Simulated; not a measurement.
Molecular dynamics of C₂H₅FN₂S

The input (input.yaml):

```yaml
crystal:
  periodic: [false, false, false]
  atoms:
    - { symbol: "N", position_ang: [-1.495179, -0.946486, 0.774983] }
    - { symbol: C, position_ang: [-0.213258, -0.206524, 0.970906] }
    - { symbol: S, position_ang: [1.562344, -0.649672, 0.942341] }
    - { symbol: C, position_ang: [0.608903, 0.646529, -0.182827] }
    - { symbol: "N", position_ang: [0.338676, 0.346083, -1.710991] }
    - { symbol: F, position_ang: [1.24926, 1.775942, 0.213135] }
    - { symbol: H, position_ang: [-1.529772, -1.729151, 1.325554] }
    - { symbol: H, position_ang: [-1.681182, -1.302683, -0.174757] }
    - { symbol: H, position_ang: [-0.247475, 0.229305, 1.923571] }
    - { symbol: H, position_ang: [-0.018423, 1.518645, -1.895373] }
    - { symbol: H, position_ang: [1.289636, 0.348145, -2.234583] }
magnetization:
  spin_polarized: true
basis:
  gaussian: { orbitals: STO-3G }
hamiltonian:
  xc: pbe0
  dispersion: d4
md:
  timestep: 0.5
  n_steps: 95
  ensemble: nve
  temperature: 500.0
  initial_velocities: maxwell_boltzmann
  seed: 603392
```

Launched with:

```bash
$ dft run input.yaml --threads 1 --pin off --max-ram 2048MiB --backend cpu --events-out ev --progress --plain --runs-dir out
```

It goes on from the last frame of an earlier run, with new velocities.

Output, in part (step lines, the closing report, with atoms numbered from 0):

```
md step     0: t =     0.00 fs  T =   500.0 K  F+E_penalty+E_count = -18448.58102847 eV  E_kin = 0.581670 eV  conserved = -18447.99935847 eV  (26 SCF iters)
[... lines left out ...]
Total energy: -18448.90305355 eV, -677.9846821023 hartree
Atom 0 at    -1.282189    -0.822628     0.496386 Å, force     1.497292     4.182199     0.407631 eV/Å
Atom 1 at    -0.027534    -0.054369     1.108558 Å, force    -2.791848    -0.273248    -5.792128 eV/Å
Atom 2 at     1.480806    -0.893759     0.916439 Å, force     1.653461     2.182711    -1.071190 eV/Å
Atom 3 at     0.663770     0.762959    -0.094743 Å, force     1.393126    -3.849703     2.643928 eV/Å
Atom 4 at     0.315075     0.150277    -1.443374 Å, force    -2.479651     4.794378    -2.002707 eV/Å
Atom 5 at     1.096347     2.068561     0.111415 Å, force    -0.110716    -1.511026    -0.514825 eV/Å
Atom 6 at    -1.571255    -1.292923     1.334648 Å, force    -1.160486    -2.124289     1.928730 eV/Å
Atom 7 at    -0.856007    -1.521251    -0.130064 Å, force     0.563912    -0.964520    -0.381994 eV/Å
Atom 8 at    -0.315799     0.543468     1.926523 Å, force    -0.513009     0.988232     2.062531 eV/Å
Atom 9 at    -0.545161     0.964697    -1.758272 Å, force     2.930456    -3.294975     0.718425 eV/Å
Atom 10 at     1.077887     0.417805    -2.224641 Å, force    -0.982537    -0.129758     2.001600 eV/Å
Dipole moment:     0.130504     0.175293    -0.067794 e Å
```

The steps, from the saved trajectory:

```
time (fs)  T (K)  potential energy less start (eV)  conserved less start (meV/atom)
        0    500                             0.000                             0.00
      1.5   1061                            -0.668                            -1.42
        3   1116                            -0.734                            -1.54
      4.5    805                            -0.352                             0.25
        6   1491                            -1.171                            -1.65
      7.5   1556                            -1.243                            -1.32
        9   1085                            -0.683                            -0.20
     10.5   1238                            -0.867                            -0.77
       12   1491                            -1.172                            -1.77
     13.5    965                            -0.539                             0.13
       15   1409                            -1.072                            -1.34
     16.5   1805                            -1.535                            -1.55
       18   1378                            -1.028                            -0.59
     19.5   1281                            -0.914                            -0.43
       21   1624                            -1.327                            -1.70
     22.5   1125                            -0.737                            -0.96
       24    914                            -0.483                            -0.13
     25.5   1653                            -1.360                            -1.66
       27   1630                            -1.327                            -1.20
     28.5   1358                            -1.000                            -0.17
       30   1748                            -1.465                            -1.21
     31.5   1804                            -1.536                            -1.69
       33   1258                            -0.880                             0.17
     34.5   1607                            -1.304                            -1.48
       36   1665                            -1.369                            -1.24
     37.5   1372                            -1.020                            -0.45
       39   1504                            -1.177                            -0.84
     40.5   1648                            -1.351                            -1.45
       42   1229                            -0.855                            -0.57
     43.5   1192                            -0.816                            -0.94
       45   1304                            -0.951                            -1.39
     46.5    914                            -0.488                            -0.58
```

The run went to its last step. The conserved energy stayed within 1.9 meV per atom of its start (net change -0.49 meV per atom), so the integration is sound. The kinetic energy rose, since the run started high on the potential surface and went downhill. A run of 0.048 ps of so small a system gives no equilibrium averages. Limits of this set-up: minimal basis.

The same pairs are bonded in the first frame and the last. Pairs count as bonded within 1.25 times the sum of covalent radii (0.12 Å more for H–H).

Last frame:

```xyz
11
Properties=species:S:1:pos:R:3
N -1.282 -0.823 0.496
C -0.028 -0.054 1.109
S 1.481 -0.894 0.916
C 0.664 0.763 -0.095
N 0.315 0.150 -1.443
F 1.096 2.069 0.111
H -1.571 -1.293 1.335
H -0.856 -1.521 -0.130
H -0.316 0.543 1.927
H -0.545 0.965 -1.758
H 1.078 0.418 -2.225
```

Time of the run: 10 min on 1 thread of Intel(R) Xeon(R) Platinum 8259CL CPU @ 2.50GHz (Skylake/Cascade Lake), with other jobs on the host, peak memory 0.17 GiB.
